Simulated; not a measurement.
Geometry (Å), basis cc-pVQZ:
```xyz
3

N      0.00000     0.00000    -1.20501
N      0.00000     0.00000    -0.06984
O      0.00000     0.00000     1.11549
```

Output of a run of the program:

```
Functional definition: PBE
integrals: 0.20 GiB planned
1025 factors; integrals over basis functions are off by at most 7.9e-4 eV
mean field: 0.61 GiB planned
mean field evaluation 1: about -5005.9474 eV, gradient 3.4e1 eV
mean field evaluation 2: about -5005.9477 eV, gradient 3.4e1 eV
mean field evaluation 4: about -5001.8308 eV, gradient 4.3e1 eV
mean field evaluation 8: about -5009.7012 eV, gradient 8.4e-2 eV
mean field evaluation 16: about -5009.7005 eV, gradient 2.1e-5 eV
mean field evaluation 32: about -5009.5329 eV, gradient 6.3e0 eV
mean field -5009.70052714 eV, -184.1030986754 hartree, gradient 4.2e-6 eV, S^2 0.758636; 4 other end points of the search recorded, 0 dependent functions left out
3 core orbitals not correlated
reference -4987.72693279 eV, -183.2955839773 hartree; 8, 7 occupied and 154, 155 virtual orbitals, 1025 factors
Total energy: -5013.95106486 eV, -184.2593030557 hartree
```

**Question.** Write an input that produces this run.

**Answer.** One answer among several that fit: 
Input:
```yaml
crystal:
  periodic: [false, false, false]
  atoms:
    - {symbol: N, position_ang: [-0.00000000, -0.00000000, -1.20500663]}
    - {symbol: N, position_ang: [-0.00000000, -0.00000000, -0.06983899]}
    - {symbol: O, position_ang: [0.00000000, 0.00000000, 1.11548992]}
basis:
  gaussian:
    orbitals: cc-pVQZ
hamiltonian:
  xc: pbe
total_charge: 1
magnetization: {spin_polarized: true, initial_magnetization: 1}
correlation: {method: rpa, electrons: outside_noble_gas}
```
